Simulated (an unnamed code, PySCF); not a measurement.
Species: C3H8O, charge 0, multiplicity 1. 
Geometry from a B3LYP-D3(BJ)/def2-TZVP (unnamed code) optimisation:
```xyz
12

C     -1.8645    -0.1931    -0.3023
C     -0.5633    -0.0415     0.4803
C      0.6470     0.0514    -0.4275
O      1.8098     0.1901     0.3857
H     -1.8566    -1.0970    -0.9161
H     -2.0299     0.6578    -0.9677
H     -2.7210    -0.2579     0.3699
H     -0.5982     0.8550     1.1046
H     -0.4258    -0.8898     1.1558
H      0.5406     0.9120    -1.1014
H      0.7147    -0.8511    -1.0496
H      2.5829     0.2497    -0.1841
```


Quantity: enthalpy of formation at 298 K (from the atomisation energy, B3LYP-D3(BJ)/def2-TZVP harmonic zero-point and thermal terms from PySCF, and the atoms' enthalpies of formation in the G2/97 table; no spin-orbit terms, and no core term in the frozen-core levels), in kJ/mol. Correlated levels leave the core frozen unless marked. Open shells are spin-unrestricted. No spin-orbit coupling. No relativistic terms. The coupled-cluster limit lacks core correlation, which all-electron functionals hold. CBS marks a two-point X^-3 extrapolation of the correlation energy; Hartree-Fock from the larger set. The bracket is a focal-point correction in the basis named.

```json
[
 {"level": "HF/6-31G", "program": "unnamed code", "enthalpy of formation at 298 K (kJ/mol)": "1136.5", "minus last row": "1391.2"},
 {"level": "HF/cc-pVDZ", "program": "unnamed code", "enthalpy of formation at 298 K (kJ/mol)": "998.6", "minus last row": "1253.3"},
 {"level": "SVWN5/def2-TZVPD", "program": "unnamed code", "enthalpy of formation at 298 K (kJ/mol)": "-885.0", "minus last row": "-630.3"},
 {"level": "PBE-D4/def2-TZVPD", "program": "unnamed code + dftd4", "enthalpy of formation at 298 K (kJ/mol)": "-325.2", "minus last row": "-70.5"},
 {"level": "revPBE/def2-TZVPD", "program": "unnamed code", "enthalpy of formation at 298 K (kJ/mol)": "-160.5", "minus last row": "94.2"},
 {"level": "B97M-V/def2-TZVPD", "program": "unnamed code", "enthalpy of formation at 298 K (kJ/mol)": "-236.1", "minus last row": "18.6"},
 {"level": "B3LYP-D4/def2-TZVPD", "program": "unnamed code + dftd4", "enthalpy of formation at 298 K (kJ/mol)": "-243.9", "minus last row": "10.8"},
 {"level": "PBE0/STO-3G", "program": "unnamed code", "enthalpy of formation at 298 K (kJ/mol)": "-1019.8", "minus last row": "-765.1"},
 {"level": "PBE0/def2-TZVP", "program": "unnamed code", "enthalpy of formation at 298 K (kJ/mol)": "-241.5", "minus last row": "13.2"},
 {"level": "BHLYP-D3(BJ)/def2-TZVPD", "program": "unnamed code + dftd3", "enthalpy of formation at 298 K (kJ/mol)": "-129.7", "minus last row": "125.0"},
 {"level": "r2SCAN0/def2-TZVPD", "program": "unnamed code", "enthalpy of formation at 298 K (kJ/mol)": "-189.5", "minus last row": "65.2"},
 {"level": "RPA@PBE/cc-pVQZ", "program": "unnamed code", "enthalpy of formation at 298 K (kJ/mol)": "-22.5", "minus last row": "232.2"},
 {"level": "MP2/6-31G*", "program": "unnamed code", "enthalpy of formation at 298 K (kJ/mol)": "122.3", "minus last row": "377.0"},
 {"level": "MP2/cc-pVDZ", "program": "unnamed code", "enthalpy of formation at 298 K (kJ/mol)": "37.2", "minus last row": "291.9"},
 {"level": "MP2/aug-cc-pVTZ", "program": "unnamed code", "enthalpy of formation at 298 K (kJ/mol)": "-216.5", "minus last row": "38.2"},
 {"level": "RI-MP2/cc-pVTZ", "program": "unnamed code", "enthalpy of formation at 298 K (kJ/mol)": "-191.7", "minus last row": "63.0"},
 {"level": "SCS-MP2/STO-3G", "program": "unnamed code", "enthalpy of formation at 298 K (kJ/mol)": "-230.6", "minus last row": "24.1"},
 {"level": "CCSD/STO-3G", "program": "unnamed code", "enthalpy of formation at 298 K (kJ/mol)": "-274.1", "minus last row": "-19.4"},
 {"level": "CCSD(T)/cc-pVTZ", "program": "unnamed code", "enthalpy of formation at 298 K (kJ/mol)": "-147.6", "minus last row": "107.1"},
 {"level": "CCSD(T)/cc-pwCVTZ", "program": "unnamed code", "enthalpy of formation at 298 K (kJ/mol)": "-149.3", "minus last row": "105.4"},
 {"level": "RI-MP2/CBS(aug-cc-pVTZ,aug-cc-pVQZ)+[CCSD(T)-MP2]/aug-cc-pVTZ", "program": "unnamed code", "enthalpy of formation at 298 K (kJ/mol)": "-254.7", "minus last row": "0.0"}
]
```
